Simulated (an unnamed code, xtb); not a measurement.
Molecule: CH2N, net charge 0, doublet state. It need not be the lowest isomer of its formula. 
Geometry from a B3LYP-D3(BJ)/def2-TZVP (unnamed code) optimisation:
```xyz
4

N      0.6782     0.2132     0.1933
C     -0.4611    -0.1449    -0.1314
H     -0.6437    -1.1146    -0.6137
H     -1.3376     0.4917     0.0492
```
Charge 0, spin multiplicity 2.

Harmonic wavenumbers from GFN2-xTB (xtb, at its own minimum), cm⁻¹: 851, 938, 1295, 1854, 2780, 2846.

Give the harmonic wavenumbers at B3LYP-D3(BJ)/def2-TZVP (unnamed code, finite differences of forces, unscaled).

935, 995, 1379, 1725, 2963, 3017 cm⁻¹. Zero-point energy 15.7 kcal/mol.

From these and the geometry, give the ideal-gas thermochemistry at 298.15 K and 1 atm (rigid rotor, harmonic oscillator).

Point group C2v, rotational symmetry number 2. Rotational constants 286.4, 39.52, 34.73 GHz. S(trans) 35.93, S(rot) 15.98, S(vib) 0.24, S(elec, spin only) 1.38, S 53.5 cal/(mol K). H(298) - H(0) 2.43 kcal/mol; G - E(el) 2.2 kcal/mol.
